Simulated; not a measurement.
Input for the program: R-CCSD(T)/aug-cc-pVDZ on CH2O (SMILES C=O) with ghost functions, monomers drawn apart or pushed together.

Input:
```yaml
crystal:
  periodic: [false, false, false]
  atoms:
    - {symbol: C, position_ang: [-0.84604158, -0.34300259, 4.43377142]}
    - {symbol: O, position_ang: [0.12555272, -0.24760352, 5.12969943]}
    - {symbol: H, position_ang: [-1.16508426, -1.30937660, 3.99802317]}
    - {symbol: H, position_ang: [-1.48006503, 0.53031479, 4.18660989]}
basis:
  gaussian:
    orbitals: aug-cc-pVDZ
    ghost_atoms:
      - {symbol: C, position_ang: [0.13631089, 0.14782572, -0.19393894]}
      - {symbol: H, position_ang: [-0.86372106, 0.55475764, -0.04579590]}
      - {symbol: H, position_ang: [0.82235242, 0.58571681, 0.52953990]}
      - {symbol: H, position_ang: [0.11510911, -0.93379335, -0.06693690]}
      - {symbol: H, position_ang: [0.47309810, 0.38527346, -1.20189512]}
magnetization: {spin_polarized: false}
correlation: {method: ccsd_t, electrons: outside_noble_gas}
scf: {lower_state_search: off}
```

Problem. Give the final energy of this run.

Solution. -114.2444 hartree (reference determinant -113.8856, T1 diagnostic 0.016).

Problem. How many basis functions does it have, and what does it roughly cost on one machine?

Solution. 123 functions; about 7 core-seconds (a rough figure).
